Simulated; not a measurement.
Born–Oppenheimer molecular dynamics of FH7Si2 (10 atoms, charge 0, multiplicity 1). It starts at the highest image of a converged band. Of that band: Neighbouring images differ by up to 1.3 eV, so the band resolves the path poorly. A vibrational analysis at the climbing image gives one clearly imaginary mode, 1169i cm⁻¹: a first-order saddle point.

Method: UKS B3LYP-D4/def2-SVP.

- ensemble: NVE (velocity Verlet)
- time step: 0.5 fs
- steps asked: 200
- starting velocities drawn for: 100 K
- seed: 9669

First frame:

```xyz
10
Properties=species:S:1:pos:R:3
Si -0.872 0.432 -0.802
F 0.438 1.877 -0.549
H -0.642 0.508 -2.266
H -1.944 1.274 -0.217
H -1.371 -0.979 -0.605
H 0.680 0.894 0.062
Si 0.795 -0.734 0.876
H -0.245 -1.088 1.882
H 1.134 -1.907 0.026
H 2.028 -0.277 1.593
```

Problem. How far do the bonds stretch over the last three quarters of this one trajectory? (Pairs bonded in most of those frames.)

Solution. 
| bond | mean (Å) | spread (Å) | shortest | longest |
| --- | --- | --- | --- | --- |
| Si1–H3 | 1.495 | 0.029 | 1.45 | 1.54 |
| Si1–H4 | 1.492 | 0.007 | 1.48 | 1.51 |
| Si1–H5 | 1.501 | 0.021 | 1.46 | 1.54 |
| Si1–Si7 | 2.379 | 0.120 | 2.21 | 2.58 |
| F2–H6 | 0.933 | 0.037 | 0.88 | 1.00 |
| Si7–H8 | 1.495 | 0.008 | 1.48 | 1.51 |
| Si7–H9 | 1.496 | 0.009 | 1.48 | 1.51 |
| Si7–H10 | 1.499 | 0.010 | 1.48 | 1.52 |

Mean temperature of the second half: 1283 K. The conserved energy stayed within 0.19 meV per atom of its start (net change -0.031 meV per atom), so the integration is sound. The kinetic energy rose, since the run started high on the potential surface and went downhill. It ends in pieces (FH + H6Si2), so much of that is their flight and rotation, not heat. A run of 0.1 ps of so small a system gives no equilibrium averages. The orbitals were unrestricted but ended closed-shell.

Run time: 5.5 min on 2 threads of Intel(R) Xeon(R) Platinum 8488C (Sapphire Rapids), with other jobs on the host, peak memory 0.23 GiB.
